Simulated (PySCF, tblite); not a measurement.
Species: C3H6F2O.
Bonds: O1–C2, C2–C3, C3–C4, C4–F5, C4–F6. Hydrogens: H7 on O1; H8, H9 on C2; H10, H11 on C3; H12 on C4.

Computed with GFN2-xTB (tblite), gas phase: nudged elastic band of 9 images (0 to 8), spring 0.2 eV/Å², climbing image at the end, force threshold 0.05 eV/Å. The top image wasn't refined or checked by frequencies; at this threshold it can lie a kcal/mol or more above the true saddle point of the method.

Path: rotation about C3–C4 (chain CH2 carbon, CHF2 carbon), followed by the dihedral C2–C3–C4–F6.

Image 0 (start, dihedral -68°):
```
atom  x, y, z in Å
O1      1.645   -0.229   -0.683
C2      0.986    0.254    0.467
C3     -0.382   -0.419    0.547
C4     -1.253    0.005   -0.623
F5     -2.423   -0.679   -0.626
F6     -1.590    1.317   -0.519
H7      2.511    0.186   -0.752
H8      1.559    0.013    1.373
H9      0.857    1.343    0.413
H10    -0.882   -0.147    1.477
H11    -0.260   -1.501    0.500
H12    -0.766   -0.144   -1.597
```

Image 8 (end, +0.128 eV, dihedral 53°):
```
atom  x, y, z in Å
O1      1.839    0.177   -0.427
C2      0.877    0.295    0.594
C3     -0.258   -0.688    0.293
C4     -1.309   -0.087   -0.629
F5     -1.943    0.948   -0.012
F6     -0.773    0.428   -1.756
H7      2.434    0.933   -0.403
H8      1.326    0.043    1.567
H9      0.477    1.315    0.652
H10    -0.760   -0.986    1.212
H11     0.172   -1.565   -0.192
H12    -2.082   -0.813   -0.927
```

**Question.** What do the inner images look like?

**Answer.** 
Image 1: +0.017 eV, dihedral -55°
```
atom  x, y, z in Å
O1      1.668   -0.164   -0.673
C2      0.978    0.255    0.484
C3     -0.373   -0.454    0.525
C4     -1.254   -0.016   -0.635
F5     -2.509   -0.509   -0.483
F6     -1.391    1.334   -0.666
H7      2.501    0.313   -0.733
H8      1.545   -0.007    1.389
H9      0.821    1.341    0.473
H10    -0.882   -0.225    1.462
H11    -0.223   -1.530    0.446
H12    -0.878   -0.339   -1.615
```

Image 2: +0.063 eV, dihedral -40°
```
atom  x, y, z in Å
O1      1.688   -0.093   -0.659
C2      0.973    0.255    0.506
C3     -0.361   -0.486    0.501
C4     -1.259   -0.038   -0.648
F5     -2.557   -0.305   -0.351
F6     -1.201    1.302   -0.842
H7      2.482    0.448   -0.713
H8      1.534   -0.040    1.405
H9      0.792    1.336    0.546
H10    -0.881   -0.302    1.442
H11    -0.180   -1.555    0.393
H12    -1.029   -0.522   -1.607
```

Image 3: +0.121 eV, dihedral -25°
```
atom  x, y, z in Å
O1      1.710   -0.030   -0.634
C2      0.965    0.258    0.527
C3     -0.347   -0.522    0.473
C4     -1.267   -0.055   -0.657
F5     -2.560   -0.072   -0.235
F6     -1.028    1.225   -1.026
H7      2.461    0.569   -0.683
H8      1.518   -0.055    1.425
H9      0.754    1.332    0.603
H10    -0.874   -0.399    1.420
H11    -0.121   -1.578    0.325
H12    -1.210   -0.674   -1.564
```

Image 4: +0.166 eV, dihedral -9°
```
atom  x, y, z in Å
O1      1.738    0.018   -0.597
C2      0.953    0.264    0.547
C3     -0.330   -0.560    0.441
C4     -1.277   -0.067   -0.660
F5     -2.510    0.174   -0.139
F6     -0.886    1.107   -1.205
H7      2.439    0.675   -0.648
H8      1.493   -0.051    1.453
H9      0.707    1.329    0.639
H10    -0.863   -0.514    1.392
H11    -0.055   -1.594    0.237
H12    -1.407   -0.782   -1.486
```

Image 5 (top): +0.180 eV, dihedral 8°
```
atom  x, y, z in Å
O1      1.769    0.063   -0.552
C2      0.937    0.270    0.566
C3     -0.312   -0.598    0.405
C4     -1.285   -0.075   -0.658
F5     -2.406    0.420   -0.064
F6     -0.783    0.950   -1.379
H7      2.417    0.771   -0.606
H8      1.458   -0.038    1.484
H9      0.653    1.325    0.662
H10    -0.849   -0.639    1.353
H11     0.013   -1.601    0.134
H12    -1.612   -0.849   -1.370
```

Image 6: +0.166 eV, dihedral 24°
```
atom  x, y, z in Å
O1      1.790    0.116   -0.515
C2      0.920    0.274    0.582
C3     -0.295   -0.630    0.369
C4     -1.290   -0.082   -0.655
F5     -2.259    0.642   -0.029
F6     -0.729    0.765   -1.542
H7      2.399    0.860   -0.554
H8      1.429   -0.037    1.508
H9      0.599    1.316    0.693
H10    -0.834   -0.749    1.310
H11     0.068   -1.601    0.035
H12    -1.796   -0.875   -1.228
```

Image 7: +0.145 eV, dihedral 41°
```
atom  x, y, z in Å
O1      1.787    0.200   -0.495
C2      0.904    0.273    0.600
C3     -0.280   -0.660    0.336
C4     -1.290   -0.090   -0.654
F5     -2.063    0.854   -0.050
F6     -0.714    0.531   -1.704
H7      2.376    0.960   -0.487
H8      1.416   -0.062    1.515
H9      0.543    1.297    0.758
H10    -0.818   -0.843    1.266
H11     0.108   -1.600   -0.055
H12    -1.968   -0.861   -1.056
```

The largest changes of bonds and angles from start to top: C3–C4 1.519 → 1.533 Å, C4–F6 1.358 → 1.350 Å, C4–F5 1.356 → 1.362 Å, C2–C3 1.526 → 1.529 Å, C2–C3–C4 110.5 → 113.4°, C3–C4–F6 110.7 → 113.2°, C2–C3–H11 109.6 → 107.8°. GFN2-xTB torsional profiles can miss by a kcal/mol or more and can put conformers in the wrong order.

Other torsions move too; by image: O1–C2–C3–C4 (-65, -65, -65, -66, -69, -73, -76, -77, -87°).

**Question.** What do single points at PBE0/pcSseg-1 (PySCF, no dispersion term) give on some images?

**Answer.** 
```
image  GFN2-xTB E (eV)  DFT E (eV)  HOMO (eV)  LUMO (eV)  dipole (D)
    0            0.000       0.000      -8.16       1.13        3.14
    2            0.063       0.057      -8.08       1.17        2.63
    5            0.180       0.221      -7.90       1.30        1.93
    6            0.166       0.196      -7.84       1.34        1.85
    8            0.128       0.128      -7.82       1.38        1.92
```

Energies count from image 0 at each level. At the GFN2-xTB top the DFT energy is 5.1 kcal/mol against 4.2; the geometries weren't optimised at the DFT level.

The cost below is that of the whole band run. The run took 1.3 s on one thread, Intel Xeon 6975P-C (x86_64), no GPU, shared host with 192 logical CPUs at a one-minute load of 18, and the process peaked at 0.18 GiB of memory.
